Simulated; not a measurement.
Born–Oppenheimer molecular dynamics of FH + HCN (or HNC) (5 atoms, charge 0, multiplicity 1). It starts from a relaxed structure.

All numbers below come from RKS r2SCANh-D4/6-31G* in the program.

```yaml
ensemble: NVE (Milne-controlled integrator)
time_step: 0.5 fs
steps_asked: 100
starting_velocities_drawn_for: 100 K
masses: H 10 u
seed: 50941
```

First frame:

```xyz
5
Properties=species:S:1:pos:R:3
F 0.088 -0.107 -2.549
H 0.061 -0.064 -1.614
C -0.051 0.058 1.415
N -0.004 0.015 0.264
H -0.095 0.099 2.484
```

Question: What does the run give?

Answer: All steps were run.

| Quantity | Value |
| --- | --- |
| steps done | 100 |
| time covered | 50 fs |
| mean temperature over the second half | 59 K |
| spread of the potential energy over the second half | 0.7 meV per atom |
| mean potential energy of the second half above the start | 3.2 meV per atom |

The conserved energy stayed within 0.0008 meV per atom of its start (net change 0 meV per atom), so the integration is sound. A run of 0.05 ps of so small a system gives no equilibrium averages.

Question: What happens to the structure?

Answer: The same pairs are bonded in the first frame and the last. Pairs count as bonded within 1.25 times the sum of covalent radii (0.12 Å more for H–H). Another seed would give other details.

Question: How do temperature and energy run in time?

Answer: 
```csv
time (fs),T (K),potential energy less start (eV),conserved less start (meV/atom)
0.0,100,0.000,0.00
1.5,93,0.003,0.00
3.0,78,0.009,0.00
4.5,69,0.012,0.00
6.0,68,0.012,0.00
7.5,70,0.012,0.00
9.0,73,0.010,0.00
10.5,81,0.008,0.00
12.0,88,0.005,0.00
13.5,87,0.005,0.00
15.0,75,0.010,0.00
16.5,63,0.014,0.00
18.0,62,0.015,0.00
19.5,70,0.012,0.00
21.0,73,0.010,0.00
22.5,71,0.011,0.00
24.0,68,0.012,0.00
25.5,67,0.013,0.00
27.0,64,0.014,0.00
28.5,58,0.016,0.00
30.0,58,0.016,0.00
31.5,65,0.013,0.00
33.0,72,0.011,0.00
34.5,68,0.013,0.00
36.0,57,0.017,0.00
37.5,49,0.020,0.00
39.0,49,0.020,0.00
40.5,53,0.018,0.00
42.0,57,0.016,0.00
43.5,63,0.014,0.00
45.0,69,0.012,0.00
46.5,66,0.013,0.00
48.0,51,0.019,0.00
49.5,37,0.024,0.00
```

The run took 120 s on 1 thread of Arm Neoverse V2 (shared host), peak memory 0.1 GiB.
